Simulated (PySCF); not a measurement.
**Calculated properties of difluorocyanomethyl (`N#C[C](F)F`)**

Difluorocyanomethyl, C2F2N (doublet state).
Bonds: N1–C2 (triple), C2–C3, C3–F4, C3–F5.

From PBE0-D3(BJ)/def2-SVP geometry optimisation, gas phase (PySCF):

| Item | Value |
| --- | --- |
| Point group | C2v |
| Rotational constants A, B, C | 11.131, 4.059, 2.975 GHz |
| Dipole moment | 1.97 D |

**UKS B3LYP, IGLO-III on C F N, non-relativistic, mean-field spin-orbit, GIAO (PySCF)**

| Property | Result |
| --- | --- |
| Isotropic g value | 2.00382 |
| Principal g values | 2.00198, 2.00401, 2.00547 |
| Spin squared ⟨S²⟩ | 0.765 |
| Largest Mulliken spin population | 0.74 on C3 |
| Largest isotropic hyperfine couplings (means over sets of like nuclei) | 19F +112.5 (F4/F5), 13C -69.8 (C2), 13C +67.5 (C3), 14N +9.9 (N1) MHz |

Monoisotopic mass from the formula: 75.9999 u.

The dipole matches unit charges of opposite sign 0.41 Å apart (1 e·Å = 4.8032 D). At 9.50 GHz, hν = g·μB·B₀ (B₀ the magnetic field) puts the centre of the isotropic spectrum, to first order, at 338.7 mT. g_iso is shifted by about +1500 ppm from the free-electron value 2.002319; the principal values span 0.0035. With B = h/(8π²I), that is 505.379 GHz u Å² over I, the principal moments of inertia are 45.4, 124.5 and 169.9 u Å² (most abundant isotopes); the inertial defect Ic − Ia − Ib is 0.0 u Å² (zero for a rigid planar frame, negative otherwise). ⟨S²⟩ is 0.015 above the pure-spin value S(S + 1) = 0.75.

Cost: of two timed runs behind this (inputs of 5 atoms), the shorter took 7.2 s of wall time and the longer 9.4 s, on one thread (processor not recorded). For example: PBE0-D3(BJ)/def2-SVP geometry optimisation, 7.2 s.
